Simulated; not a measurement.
Program: an electronic-structure code.

Input:

```yaml
crystal:
  periodic: [false, false, false]
  atoms:
    - { symbol: Si, position_ang: [-1.90549, 0.773564, 0.906169] }
    - { symbol: O, position_ang: [-0.267646, 0.692867, 1.309915] }
    - { symbol: H, position_ang: [-2.266269, -0.178066, -0.207844] }
    - { symbol: H, position_ang: [-2.790994, 0.458603, 2.087433] }
    - { symbol: H, position_ang: [-2.144036, 2.186273, 0.46651] }
    - { symbol: H, position_ang: [1.252684, -0.17887, -0.51567] }
    - { symbol: C, position_ang: [1.866427, -0.751746, -1.237045] }
    - { symbol: H, position_ang: [0.034854, -0.174255, 1.63308] }
    - { symbol: H, position_ang: [2.269874, -1.662429, -0.753272] }
    - { symbol: H, position_ang: [1.243695, -1.043905, -2.103538] }
    - { symbol: H, position_ang: [2.706801, -0.121733, -1.585836] }
basis:
  gaussian: { orbitals: def2-SVP }
hamiltonian:
  xc: pbe
neb:
  order_check: false
  images: 9
  f_tol: 0.03
  max_iterations: 8
  final_atoms:
    - { symbol: Si, position_ang: [-1.90549, 0.773564, 0.906169] }
    - { symbol: O, position_ang: [-0.267646, 0.692867, 1.309915] }
    - { symbol: H, position_ang: [-2.266269, -0.178066, -0.207844] }
    - { symbol: H, position_ang: [-2.790994, 0.458603, 2.087433] }
    - { symbol: H, position_ang: [-2.144036, 2.186273, 0.46651] }
    - { symbol: H, position_ang: [1.252684, -0.17887, -0.51567] }
    - { symbol: C, position_ang: [1.866427, -0.751746, -1.237045] }
    - { symbol: H, position_ang: [0.034854, -0.174255, 1.63308] }
    - { symbol: H, position_ang: [2.269874, -1.662429, -0.753272] }
    - { symbol: H, position_ang: [1.243695, -1.043905, -2.103538] }
    - { symbol: H, position_ang: [2.706801, -0.121733, -1.585836] }
  initial_path: idpp
```

Command:

```bash
$ dft run input.yaml --threads 2 --pin off --max-ram 3072MiB --backend cpu --events-out ev --progress --plain --runs-dir out
```

What happens when this is run?

The program refused the input.

```
Error: invalid value for `neb.final_atoms`: is identical to crystal.atoms — the two endpoints must differ for a path to exist
```

Timing: the PBE/def2-SVP path search behind this (11 atoms in its input) lasted 0.02 s of wall time on 2 threads of AMD EPYC 9R45 (Zen 5). The host was shared, and the program was a development build.
